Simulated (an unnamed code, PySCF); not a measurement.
System: fluoroethane, C2H5F, charge 0, multiplicity 1. 
Geometry from a B3LYP-D3(BJ)/def2-TZVP (unnamed code) optimisation:
```
C
H 1 1.0924
H 1 1.0924 2 108.97
F 1 1.3997 2 107.10 3 115.53
C 1 1.5091 2 111.78 3 -124.04
H 5 1.0906 1 110.73 2 -58.47
H 5 1.0906 6 108.67 1 121.82
H 5 1.0924 6 108.40 7 117.62
```


Wanted: enthalpy of formation at 298 K (from the atomisation energy, B3LYP-D3(BJ)/def2-TZVP harmonic zero-point and thermal terms from PySCF, and the atoms' enthalpies of formation in the G2/97 table; no spin-orbit terms, and no core term in the frozen-core levels), in kcal/mol. Correlated levels leave the core frozen unless marked. UHF or UKS for open shells. No spin-orbit coupling. Non-relativistic. The coupled-cluster limit lacks core correlation, which all-electron functionals hold. Basis-set limits of correlation are two-point, X^-3; Hartree-Fock from the larger set (for Q and 5 zeta extrapolated as (X+1)exp(-9√X)).

Measured: -65.1 kcal/mol (Active Thermochemical Tables 1.112 (ions: stationary electron), as tabulated in the package chemicals); it holds spin-orbit and relativistic effects, which these rows lack, and core correlation, which the frozen-core levels lack.

```json
[
 {"level": "HF/6-31G", "program": "unnamed code", "enthalpy of formation at 298 K (kcal/mol)": "145.1", "error against measurement": "210.2"},
 {"level": "HF/cc-pV5Z", "program": "unnamed code", "enthalpy of formation at 298 K (kcal/mol)": "113.8", "error against measurement": "178.9"},
 {"level": "BLYP-D3(BJ)/def2-TZVPD", "program": "unnamed code + dftd3", "enthalpy of formation at 298 K (kcal/mol)": "-63.2", "error against measurement": "1.9"},
 {"level": "LC-wPBE/def2-TZVPD", "program": "unnamed code", "enthalpy of formation at 298 K (kcal/mol)": "-64.1", "error against measurement": "1.0"},
 {"level": "SCS-MP2/6-31G*", "program": "unnamed code", "enthalpy of formation at 298 K (kcal/mol)": "-7.5", "error against measurement": "57.6"},
 {"level": "CCSD(T)/cc-pVDZ", "program": "unnamed code", "enthalpy of formation at 298 K (kcal/mol)": "-13.8", "error against measurement": "51.3"},
 {"level": "CCSD(T)/CBS(cc-pVQZ,cc-pV5Z)", "program": "unnamed code", "enthalpy of formation at 298 K (kcal/mol)": "-63.9", "error against measurement": "1.2"}
]
```
